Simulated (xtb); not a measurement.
# C4H6O (SMILES C=CC1CO1): GFN1-xTB

We compute a geometry optimisation of C4H6O. 

Program for the calculation: xtb 6.7.1.

6 further runs of the same task are left out: 6 set aside as unsound or not needed.

### Step 1. The molecule

C4H6O: 11 atoms, total charge 0, spin state singlet. SMILES: `C=CC1CO1`. The shape is that of a GFN2-xTB optimisation. This is one conformer, not always the lowest. The run starts from this shape.

Bond lengths: C1–C2 1.321 Å, C2–C3 1.482 Å, C3–C4 1.472 Å, C3–O5 1.399 Å, C4–O5 1.393 Å, C1–H6 1.076 Å, C1–H7 1.078 Å, C2–H8 1.081 Å, C3–H9 1.089 Å, C4–H10 1.085 Å, C4–H11 1.084 Å. Some angles: C1–C2–C3 123.6°, C2–C3–C4 120.9°, C2–C3–O5 119.0°, C4–C3–O5 58.0°, C3–C4–O5 58.4°, C3–O5–C4 63.6°, C1–C2–H8 121.8°, C3–C2–H8 114.5°, C2–C1–H6 122.1°, C2–C1–H7 120.9°.

### Step 2. A geometry optimisation at GFN1-xTB

struc.tmol

```
$coord
     -2.477846689132      0.854401872727      1.967507251915  c
     -0.564498987948     -0.735878250191      1.760468857701  c
      1.606059336058     -0.335615359734      0.037416577268  c
      1.234180131993     -0.175290995320     -2.714799447899  c
      1.798641325419      1.953050847062     -1.270519565370  o
     -4.038628187244      0.507844998732      3.222890111027  h
     -2.520100965278      2.583274509625      0.892290881526  h
     -0.474491332632     -2.461897400640      2.850273913773  h
      3.398181106347     -1.105187426726      0.693775152134  h
      2.711794783360     -0.819536425728     -3.980538006173  h
     -0.673290520943     -0.265166369807     -3.458784623164  h
$end
```

Started as:

```sh
$ xtb struc.tmol --gfn 1 -o vtight --parallel 1 > struc.out
```

Output:

```text
* xtb version 6.7.1
[...]
          :  # basis functions                  32          :
[...]
          :  # electrons                        28          :
[...]
          :  Hamiltonian                  GFN1-xTB          :
[...]
          :  net charge                          0          :
          :  unpaired electrons                  0          :
[...]
   *** convergence criteria satisfied after 9 iterations ***
[...]
   *** GEOMETRY OPTIMIZATION CONVERGED AFTER 11 ITERATIONS ***
[...]
   *** convergence criteria satisfied after 3 iterations ***
[...]
         ::                     SUMMARY                     ::
         :::::::::::::::::::::::::::::::::::::::::::::::::::::
         :: total energy             -16.326648837457 Eh    ::
         :: gradient norm              0.000025455658 Eh/a0 ::
         :: HOMO-LUMO gap              5.073409143517 eV    ::
         ::.................................................::
         :: SCC energy               -16.527809276522 Eh    ::
         :: -> electrostatic           0.041726798402 Eh    ::
         :: repulsion energy           0.204324095447 Eh    ::
         :: dispersion energy         -0.003163656383 Eh    ::
         :: halogen bond corr.         0.000000000000 Eh    ::
         :: add. restraining           0.000000000000 Eh    ::
         :: total charge              -0.000000000000 e     ::
         :::::::::::::::::::::::::::::::::::::::::::::::::::::
[...]
        14        2.0000           -0.4395817             -11.9616 (HOMO)
        15                         -0.2531374              -6.8882 (LUMO)
[...]
     #   Z sym  total        # sym  WBO       # sym  WBO       # sym  WBO
 ---------------------------------------------------------------------------
     1   6 c    3.996 --     2 c    1.965     6 h    0.980     7 h    0.976
     2   6 c    3.994 --     1 c    1.965     3 c    1.024     8 h    0.971
     3   6 c    3.881 --     2 c    1.024     9 h    0.966     4 c    0.944
                             5 o    0.917
     4   6 c    3.884 --    11 h    0.977    10 h    0.976     3 c    0.944
                             5 o    0.935
     5   8 o    1.964 --     4 c    0.935     3 c    0.917
     6   1 h    1.006 --     1 c    0.980
     7   1 h    1.006 --     1 c    0.976
     8   1 h    1.003 --     2 c    0.971
     9   1 h    1.013 --     3 c    0.966
    10   1 h    1.015 --     4 c    0.976
    11   1 h    1.017 --     4 c    0.977
[...]
          | TOTAL ENERGY              -16.326648837457 Eh   |
          | GRADIENT NORM               0.000025455658 Eh/α |
          | HOMO-LUMO GAP               5.073409143517 eV   |
           -------------------------------------------------
[...]
```

Standard error:

```text
normal termination of xtb
```

It took 0.31 s on 1 thread of Intel Xeon at 2.50GHz (Skylake/Cascade Lake), shared host.

Steps, from the record of the run:

| step | energy from the first frame kept (eV) |
| --- | --- |
| 0 | 0.0000 |
| 1 | -0.0054 |
| 2 | -0.0061 |
| 3 | -0.0062 |
| 4 | -0.0063 |
| 5 | -0.0063 |
| 6 | -0.0064 |
| 7 | -0.0064 |
| 8 | -0.0064 |
| 9 | -0.0064 |
| 10 | -0.0064 |

After the run. Bond lengths: C1–C2 1.324 Å, C2–C3 1.486 Å, C3–C4 1.470 Å, C3–O5 1.402 Å, C4–O5 1.397 Å, C1–H6 1.081 Å, C1–H7 1.082 Å, C2–H8 1.086 Å, C3–H9 1.092 Å, C4–H10 1.088 Å, C4–H11 1.088 Å. Some angles: C1–C2–C3 123.3°, C2–C3–C4 120.6°, C2–C3–O5 117.5°, C4–C3–O5 58.1°, C3–C4–O5 58.5°, C3–O5–C4 63.4°, C1–C2–H8 121.8°, C3–C2–H8 114.9°, C2–C1–H6 122.1°, C2–C1–H7 121.5°.

### Step 3. Summary of results

Level: GFN1-xTB.

```
               quantity         value
total energy at the end  -16.32665 Eh
          dipole moment        2.67 D
            HOMO energy     -11.96 eV
            LUMO energy      -6.89 eV
          HOMO–LUMO gap       5.07 eV
      dispersion energy  -8.31 kJ/mol
```

At the final geometry: Bond lengths: C1–C2 1.324 Å, C2–C3 1.486 Å, C3–C4 1.470 Å, C3–O5 1.402 Å, C4–O5 1.397 Å, C1–H6 1.081 Å, C1–H7 1.082 Å, C2–H8 1.086 Å, C3–H9 1.092 Å, C4–H10 1.088 Å, C4–H11 1.088 Å. Some angles: C1–C2–C3 123.3°, C2–C3–C4 120.6°, C2–C3–O5 117.5°, C4–C3–O5 58.1°, C3–C4–O5 58.5°, C3–O5–C4 63.4°, C1–C2–H8 121.8°, C3–C2–H8 114.9°, C2–C1–H6 122.1°, C2–C1–H7 121.5°. The optimisation took 11 steps and changed the energy by -0.006 eV. Mulliken charges run from -0.45 on O5 to +0.20 on C3.
